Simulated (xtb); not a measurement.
phenol (C₆H₆O), SMILES c1ccccc1O. All values are semi-empirical tight-binding results from xtb (GFN2-xTB unless named), good for trends rather than for accurate numbers. Geometry: GFN2-xTB. One conformer was computed; it need not be the lowest.

Q: Estimate the properties. (An estimate is asked for; the answer gives what the named calculation found.)

A: 
```
Property                                          Value
----------------------------------------  -------------
point group as xtb finds it                          Cs
orbital gap                                     4.35 eV
dipole moment                                    1.51 D
zero-point energy                         63.6 kcal/mol
G − E(el) at 298.15 K (modified RRHO)     45.4 kcal/mol
static polarisability (D4 model)             72.3 bohr³
solvation energy, GFN2-xTB/ALPB(water)    -4.3 kcal/mol
solvation energy, GFN2-xTB/ALPB(toluene)  -5.0 kcal/mol
```

Q: Give the IR lines (harmonic; lines under 4 % of the strongest left out, lines within 3 cm⁻¹ merged). (Estimate from the structure and the level; the computed values follow.)

A: ν (cm⁻¹): 373 (w), 383 (w), 432 (vs), 760 (m), 822 (m), 1108 (w), 1149 (vs), 1188 (w), 1267 (vs), 1293 (m), 1337 (w), 1454 (w), 1480 (s), 1596 (w), 1608 (s), 3052 (m), 3080 (w), 3084 (m), 3097 (m), 3110 (w), 3519 (w) (against the strongest line: vs over 80 %, s over 45 %, m over 15 %, w over 4 %, vw less)
